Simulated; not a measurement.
C4H6O2 can be A, `CC(=O)CC=O`, or B, `C=C=C(O)CO`.

Gas-phase electronic energies from the program, PBE0-D4/def2-TZVP geometries. CCSD(T)/CBS adds triple-zeta CCSD(T) − MP2 to the extrapolated MP2 energy (def2 sets, frozen cores). DFT in def2-TZVPP. B3LYP here is the variant with VWN-RPA as its local correlation; programs differ in this. One conformer a species, not always the lowest.

(1) Which is lower in electronic energy at CCSD(T)/CBS, and by how much? (An estimate is asked.)

(2) Give E(B) − E(A) in kcal/mol with CCSD/def2-TZVPP, r2SCAN-D4, ωB97M-V, PBE-D4, B3LYP-D4, MP2/def2-TZVPP, B3LYP. (Best estimate.)

Largest T1 diagnostic: 0.015.

Results:

(1) The program gave: A, by 36.2 kcal/mol.

(2) The program gave: CCSD/def2-TZVPP 38.1, r2SCAN-D4 37.6, ωB97M-V 37.5, PBE-D4 36.6, B3LYP-D4 36.8, MP2/def2-TZVPP 38.5, B3LYP 36.7. None reverses the order clearly.

In def2-TZVPP, CCSD(T) changes the Hartree–Fock value by −5.0 kcal/mol (the triples alone add −0.3 kcal/mol) and MP2 changes it by −4.2 kcal/mol.

Wall-clock times of runs on species here (12 atoms): PBE-D4/def2-TZVPP single point (2 runs), 1.7 to 2.4 s each; CCSD(T)/def2-TZVPP single point (2 runs), 67 s to 4.1 min each. They ran on 4 threads of Arm Neoverse V2 or Intel Xeon 6975P-C. The hosts were shared, and the program was a development build.
